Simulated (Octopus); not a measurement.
**MgHCl (SMILES [MgH][Cl]): a chain of runs**

Aim: a series of 12 runs (PBE, PBEsol) of MgHCl. The setting varied is the pseudopotentials, box margin. 

Program for the calculation: Octopus 16.4.

3 further runs of the same task are left out: 3 set aside as unsound or not needed.

### Step 1. The molecule

The species is MgHCl (3 atoms), meant as a singlet with charge 0. As SMILES, `[MgH][Cl]`. The shape is that of a PBE0-D4/def2-TZVP optimisation.

Bond lengths: Mg1–Cl2 2.187 Å, Mg1–H3 1.686 Å. Angles: Cl2–Mg1–H3 179.9°.

### Step 2. Energy and forces at PBE (scalar, in the pseudopotentials, sg15 potentials, box margin 5 angstrom, extra states 0, grid spacing 0.15 angstrom, mix field default) (run 1)

On the command line:

```
$ OMP_NUM_THREADS=1 octopus > gs.log
```

The log of the run:

```text
Version                : 16.4
************************** Calculation Mode **************************
Input: [CalculationMode = gs]
Input: [SpinComponents = unpolarized]
******************************* Space ********************************
Octopus will run in 3 dimension(s).
Octopus will treat the system as periodic in 0 dimension(s).
Input: [AllElectronType = no]
Input: [PseudopotentialSet = sg15]
Reading Coordinates from Coordinates block
****************************** Species *******************************
  Species 'Mg'
    type             : pseudopotential
    file format      : UPF2
    valence charge   : 10.0
    atomic number    :  12
    form on file     : kleinman-bylander
    lmax             : 1
    llocal           : -1
    projectors per l : 2
    total projectors : 4
    application form : kleinman-bylander
    orbitals         :  0
    bound orbitals   :  0
  Species 'Cl'
    type             : pseudopotential
    file format      : UPF2
    valence charge   : 7.0
    atomic number    :  17
    form on file     : kleinman-bylander
    lmax             : 1
    llocal           : -1
    projectors per l : 2
    total projectors : 4
    application form : kleinman-bylander
    orbitals         :  0
    bound orbitals   :  0
  Species 'H'
    type             : pseudopotential
    file format      : UPF2
    valence charge   : 1.0
    atomic number    :   1
    form on file     : kleinman-bylander
    lmax             : 0
    llocal           : -1
    projectors per l : 2
    total projectors : 2
    application form : kleinman-bylander
    orbitals         :  0
    bound orbitals   :  0
***************************** Symmetries *****************************
Symmetry elements :
Symmetry group    : C1
Input: [CurvMethod = curv_affine]
Input: [DerivativesStencil = stencil_star]
Input: [SmearingFunction = semiconducting]
Input: [SymmetrizeDensity = no]
******************************* States *******************************
Total electronic charge  =       18.000
Number of states         =        9
States block-size        =        4
************************** Parallelization ***************************
Info: Octopus will run in *serial*
******************************** Grid ********************************
Simulation Box:
  Type = minimum
  Radius  [A] =   5.000
Main mesh:
  Spacing [A] = ( 0.150, 0.150, 0.150)    volume/point [A^3] =      0.00337
  # inner mesh =     244106
  # total mesh =     316933
  Grid Cutoff [eV] =  1671.245006    Grid Cutoff [Ry] =   122.834253
Input: [StatesPack = yes]
Input: [StatesOrthogonalization = cholesky_serial]
**************************** Theory Level ****************************
Input: [TheoryLevel = kohn_sham]
Exchange-correlation:
  Exchange
    Perdew, Burke & Ernzerhof (GGA)
  Correlation
    Perdew, Burke & Ernzerhof (GGA)
****************************** Hartree *******************************
Input: [DressedOrbitals = no]
The chosen Poisson solver is 'interpolating scaling functions'
Input: [FilterPotentials = filter_TS]
Info: Pseudopotential for Mg
  Radii for localized parts:
    local part     =  1.3 A
    non-local part =  1.4 A
    orbitals       =  0.0 A
Info: Pseudopotential for Cl
  Radii for localized parts:
    local part     =  1.1 A
    non-local part =  1.7 A
    orbitals       =  0.0 A
Info: Pseudopotential for H
  Radii for localized parts:
    local part     =  1.0 A
    non-local part =  0.9 A
    orbitals       =  0.0 A
Input: [RelativisticCorrection = non_relativistic]
Input: [DFTULevel = dft_u_none]
Input: [MagneticConstrain = 0]
****************** Approximate memory requirements *******************
Mesh
  global  :       2.4 MiB
  local   :       9.7 MiB
  total   :      12.1 MiB
States
  real    :      21.8 MiB (par_kpoints + par_states + par_domains)
  complex :      43.5 MiB (par_kpoints + par_states + par_domains)
Info: Generating external potential
      done.
Input: [InteractionTiming = timing_exact]
Info: Octopus initialization completed.
Info: Starting calculation mode.
Info: Allocating ground state wave-functions
      Block       1 contains       4 states:       1 -       4
      Block       2 contains       4 states:       5 -       8
      Block       3 contains       1 states:       9 -       9
Info: Ground-state allocation done.
**************************** Eigensolver *****************************
Input: [Eigensolver = cg]
Input: [Preconditioner = pre_filter]
Input: [PreconditionerFilterFactor = 0.5000]
Input: [SubspaceDiagonalization = standard]
Input: [MixField = potential] (what to mix during SCF cycles)
Input: [MixingScheme = broyden]
Info: Mixing uses    4 steps and restarts after   20 steps.
Input: [LCAOStart = lcao_states]
Input: [LCAOScaleFactor = 1.000]
Input: [LCAOMaximumOrbitalRadius = 10.58 A]
** Warning:
**   The are no atomic orbitals available, cannot do LCAO.
Info: Unnormalized total charge =     17.934045
Info: Renormalized total charge =     18.000000
Info: Setting up Hamiltonian.
Orthogonalizing wavefunctions.
Info: Ground-state restart information will be written to 'restart/gs'.
Info: SCF using real wavefunctions.
Info: Starting SCF iteration.
*********************** SCF CYCLE ITER #    1 ************************
 etot  =  1.74874013E+03 abs_ev   =  2.16E+04 rel_ev   =  1.31E+01
 ediff =        6.43E+01 abs_dens =  3.15E+01 rel_dens =  1.75E+00
Converged eigenvectors: 0
#  State  Eigenvalue [eV]  Occupation    Error
      1        7.223576    2.000000   ( 2.7E+00)
      2       94.893985    2.000000   ( 5.0E+00)
      3       98.886874    2.000000   ( 5.2E+00)
      4      100.613595    2.000000   ( 5.2E+00)
      5      102.318345    2.000000   ( 5.2E+00)
      6      103.959362    2.000000   ( 5.2E+00)
      7      104.748946    2.000000   ( 5.1E+00)
      8      105.313248    2.000000   ( 5.2E+00)
      9      107.016654    2.000000   ( 5.2E+00)
                                                                     ^
*********************** SCF CYCLE ITER #    2 ************************
 etot  = -2.77448960E+03 abs_ev   =  2.91E+03 rel_ev   =  2.31E+00
 ediff =        1.66E+02 abs_dens =  3.19E+01 rel_dens =  1.77E+00
Converged eigenvectors: 0
#  State  Eigenvalue [eV]  Occupation    Error
      1     -149.051269    2.000000   ( 4.2E-01)
      2     -108.061451    2.000000   ( 7.8E-01)
      3     -107.268927    2.000000   ( 6.1E-01)
      4     -106.421518    2.000000   ( 8.1E-01)
      5      -48.361810    2.000000   ( 9.3E-01)
      6      -34.049270    2.000000   ( 1.0E+00)
      7      -31.462367    2.000000   ( 9.6E-01)
      8      -27.906300    2.000000   ( 1.1E+00)
      9      -16.019755    2.000000   ( 1.0E+00)
                                                                     ^
[eigenvalue tables of the cycles between left out]
*********************** SCF CYCLE ITER #    3 ************************
 etot  = -2.66951354E+03 abs_ev   =  1.36E+02 rel_ev   =  1.21E-01
 ediff =        3.86E+00 abs_dens =  4.11E+00 rel_dens =  2.28E-01
*********************** SCF CYCLE ITER #    4 ************************
 etot  = -2.54640098E+03 abs_ev   =  1.07E+02 rel_ev   =  1.06E-01
 ediff =        4.52E+00 abs_dens =  1.33E+00 rel_dens =  7.39E-02
*********************** SCF CYCLE ITER #    5 ************************
 etot  = -2.43747468E+03 abs_ev   =  8.16E+01 rel_ev   =  8.75E-02
 ediff =        4.00E+00 abs_dens =  5.38E-01 rel_dens =  2.99E-02
*********************** SCF CYCLE ITER #    6 ************************
 etot  = -2.17483598E+03 abs_ev   =  1.95E+02 rel_ev   =  2.65E-01
 ediff =        9.65E+00 abs_dens =  1.35E+00 rel_dens =  7.49E-02
*********************** SCF CYCLE ITER #    7 ************************
 etot  = -1.84004284E+03 abs_ev   =  2.34E+02 rel_ev   =  4.65E-01
 ediff =        1.23E+01 abs_dens =  2.09E+00 rel_dens =  1.16E-01
*********************** SCF CYCLE ITER #    8 ************************
 etot  = -1.91325188E+03 abs_ev   =  5.17E+01 rel_ev   =  9.31E-02
 ediff =        2.69E+00 abs_dens =  6.64E-01 rel_dens =  3.69E-02
*********************** SCF CYCLE ITER #    9 ************************
 etot  = -1.90485765E+03 abs_ev   =  8.98E+00 rel_ev   =  1.65E-02
 ediff =        3.08E-01 abs_dens =  1.37E-01 rel_dens =  7.59E-03
*********************** SCF CYCLE ITER #   10 ************************
 etot  = -1.89797769E+03 abs_ev   =  4.33E+00 rel_ev   =  7.99E-03
 ediff =        2.53E-01 abs_dens =  1.02E-01 rel_dens =  5.69E-03
*********************** SCF CYCLE ITER #   11 ************************
 etot  = -1.90844749E+03 abs_ev   =  6.48E+00 rel_ev   =  1.18E-02
 ediff =        3.85E-01 abs_dens =  1.09E-01 rel_dens =  6.07E-03
*********************** SCF CYCLE ITER #   12 ************************
 etot  = -1.90548662E+03 abs_ev   =  2.13E+00 rel_ev   =  3.90E-03
 ediff =        1.09E-01 abs_dens =  4.17E-02 rel_dens =  2.31E-03
*********************** SCF CYCLE ITER #   13 ************************
 etot  = -1.90628021E+03 abs_ev   =  5.94E-01 rel_ev   =  1.09E-03
 ediff =        2.92E-02 abs_dens =  7.87E-03 rel_dens =  4.37E-04
*********************** SCF CYCLE ITER #   14 ************************
 etot  = -1.90603331E+03 abs_ev   =  1.33E-01 rel_ev   =  2.44E-04
 ediff =        9.07E-03 abs_dens =  4.87E-03 rel_dens =  2.71E-04
*********************** SCF CYCLE ITER #   15 ************************
 etot  = -1.90607976E+03 abs_ev   =  1.40E-03 rel_ev   =  2.57E-06
 ediff =        1.71E-03 abs_dens =  3.85E-03 rel_dens =  2.14E-04
*********************** SCF CYCLE ITER #   16 ************************
 etot  = -1.90606555E+03 abs_ev   =  2.16E-02 rel_ev   =  3.95E-05
 ediff =        5.22E-04 abs_dens =  7.72E-04 rel_dens =  4.29E-05
*********************** SCF CYCLE ITER #   17 ************************
 etot  = -1.90600360E+03 abs_ev   =  4.01E-02 rel_ev   =  7.33E-05
 ediff =        2.28E-03 abs_dens =  1.01E-03 rel_dens =  5.61E-05
*********************** SCF CYCLE ITER #   18 ************************
 etot  = -1.90600592E+03 abs_ev   =  2.15E-03 rel_ev   =  3.94E-06
 ediff =        8.53E-05 abs_dens =  4.36E-04 rel_dens =  2.42E-05
*********************** SCF CYCLE ITER #   19 ************************
 etot  = -1.90601240E+03 abs_ev   =  2.89E-03 rel_ev   =  5.28E-06
 ediff =        2.38E-04 abs_dens =  2.20E-04 rel_dens =  1.22E-05
*********************** SCF CYCLE ITER #   20 ************************
 etot  = -1.90600812E+03 abs_ev   =  2.60E-03 rel_ev   =  4.76E-06
 ediff =        1.57E-04 abs_dens =  1.22E-04 rel_dens =  6.75E-06
*********************** SCF CYCLE ITER #   21 ************************
 etot  = -1.90600688E+03 abs_ev   =  4.12E-04 rel_ev   =  7.53E-07
 ediff =        4.55E-05 abs_dens =  3.32E-05 rel_dens =  1.85E-06
*********************** SCF CYCLE ITER #   22 ************************
 etot  = -1.90600686E+03 abs_ev   =  4.62E-05 rel_ev   =  8.45E-08
 ediff =        9.20E-07 abs_dens =  8.05E-06 rel_dens =  4.47E-07
Converged eigenvectors: 0
#  State  Eigenvalue [eV]  Occupation    Error
      1      -80.834168    2.000000   ( 1.2E-06)
      2      -47.753758    2.000000   ( 1.9E-06)
      3      -47.753665    2.000000   ( 3.3E-06)
      4      -47.409288    2.000000   ( 2.1E-06)
      5      -19.252267    2.000000   ( 9.1E-07)
      6       -8.519827    2.000000   ( 3.0E-07)
      7       -7.311917    2.000000   ( 1.8E-06)
      8       -7.311897    2.000000   ( 1.4E-06)
      9       -7.076152    2.000000   ( 2.7E-06)
                                                                     ^
*********************** SCF CYCLE ITER #   23 ************************
 etot  = -1.90600700E+03 abs_ev   =  1.54E-04 rel_ev   =  2.81E-07
 ediff =        5.11E-06 abs_dens =  9.05E-06 rel_dens =  5.03E-07
Converged eigenvectors: 0
#  State  Eigenvalue [eV]  Occupation    Error
      1      -80.834149    2.000000   ( 1.1E-06)
      2      -47.753758    2.000000   ( 1.6E-06)
      3      -47.753664    2.000000   ( 3.1E-06)
      4      -47.409284    2.000000   ( 2.0E-06)
      5      -19.252291    2.000000   ( 8.6E-07)
      6       -8.519848    2.000000   ( 3.1E-07)
      7       -7.311938    2.000000   ( 1.2E-06)
      8       -7.311919    2.000000   ( 1.3E-06)
      9       -7.076164    2.000000   ( 2.1E-06)
                                                                     ^
Info: SCF converged in   23 iterations
** Warning:
**   Some of the states are not fully converged!
Info: Number of matrix-vector products:       2227
Octopus emitted 2 warnings.
```

Run time: 39 s. Hardware: 1 thread of Arm Neoverse V1, shared host; peak memory 0.2 GiB.

[end of part 1 of 4]
